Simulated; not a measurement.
A run for the program: R-revPBE/def2-TZVPPD on CH4 (SMILES C) with ghost functions. Files ending in .json are basis or fitting sets from the Basis Set Exchange.

Input:
```yaml
crystal:
  periodic: [false, false, false]
  atoms:
    - {symbol: C, position_ang: [-0.02521954, -0.03456342, -0.24427788]}
    - {symbol: H, position_ang: [0.30674190, 0.85721560, 0.28550750]}
    - {symbol: H, position_ang: [-1.10735104, -0.00543579, -0.37181517]}
    - {symbol: H, position_ang: [0.44892211, -0.07179702, -1.22398833]}
    - {symbol: H, position_ang: [0.25411508, -0.91839595, 0.32751309]}
basis:
  gaussian:
    orbitals: def2-TZVPPD.json
    ghost_atoms:
      - {symbol: F, position_ang: [0.30187978, 1.14060328, 3.15658084]}
      - {symbol: C, position_ang: [-0.51113378, 0.05673216, 3.29864011]}
      - {symbol: F, position_ang: [0.24904956, -1.06967796, 3.20194209]}
      - {symbol: H, position_ang: [-1.23919254, 0.05746983, 2.48687225]}
      - {symbol: H, position_ang: [-0.96387939, 0.08789986, 4.29100610]}
hamiltonian:
  xc: {name: revPBE}
scf: {lower_state_search: off}
```

It printed:

```
WARN dft: RAYON_NUM_THREADS=1 ignored (pool sized by the plan → 1); use --threads N
Functional definition: revPBE
these checks for a lower state are left out or cut short: stability, starts, cluster_reference, orbital_swaps, neighbouring_geometries, increment
integrals: 0.13 GiB planned
1054 factors; their error is unknown
mean field: 1.15 GiB planned
mean field evaluation 1: about -1095.5265 eV, gradient 5.6e1 eV
mean field evaluation 2: about -1087.7918 eV, gradient 7.1e1 eV
mean field evaluation 4: about -1102.5950 eV, gradient 2.1e-1 eV
mean field evaluation 8: about -1102.5778 eV, gradient 4.4e-1 eV
mean field evaluation 16: about -1102.5780 eV, gradient 1.4e-6 eV
mean field -1102.57800626 eV, -40.5189943760 hartree, gradient 1.4e-6 eV, S^2 0.000000; 0 other end points of the search recorded, 0 dependent functions left out
reference -1102.57804945 eV, -40.5189959629 hartree; 5, 5 occupied and 251, 251 virtual orbitals, 1054 factors
Total energy: -1102.57804945 eV, -40.5189959629 hartree
Checks for a lower state left out: stability, starts, cluster_reference, orbital_swaps, neighbouring_geometries, increment
```

Self-consistency was reached.

Cost: very roughly 2.9 core-seconds.
